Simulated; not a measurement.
One start relaxed at several levels (unnamed code in def2-TZVP; correlated levels with the program's default frozen cores; the program runs unrestricted): Si2, multiplicity 3.

```xyz
2

Si     1.0034    -0.0098     0.0111
Si    -1.0034     0.0098    -0.0111
```
Charge 0, spin multiplicity 3.

MP2 started from a stationary point reached with r2SCANh/def2-TZVP; CCSD(T) started from a stationary point reached with r2SCANh/def2-TZVP. Bonds are judged by distance (1.2 times the sum of covalent radii, 1.32 for bridging hydrogen, 1.5 where pieces are held stiffly; atoms across a flat four-ring of two O, N, S or halogen bridges, and doubly bridged s-block atoms, are not joined).

The multiplicity alone is fixed; the levels may sit in different spatial states.

| level | first stationary point | lowering from it (kcal/mol) | final structure | point group | Si–Si bonds (Å) | lowest mode (cm⁻¹) | rough cost (core-s, shared machine) |
|---|---|---|---|---|---|---|---|
| r2SCANh | minimum | 0.0 | same bonds | D∞h | 2.254 | 517 | 80 |
| CAM-B3LYP | minimum | 0.0 | same bonds | D∞h | 2.234 | 536 | 60 |
| MP2 | minimum | 0.0 | same bonds | D∞h | 2.255 | 518 | 30 (from a pre-relaxed start) |
| CCSD(T) | minimum | 0.0 | same bonds | D∞h | 2.264 | 508 | 200 (from a pre-relaxed start) |

No other multiplicity that converged ends lower.
r2SCANh, CAM-B3LYP: At the end point <S²> = 2.01.
MP2, CCSD(T): At the end point <S²> of the reference = 2.02.
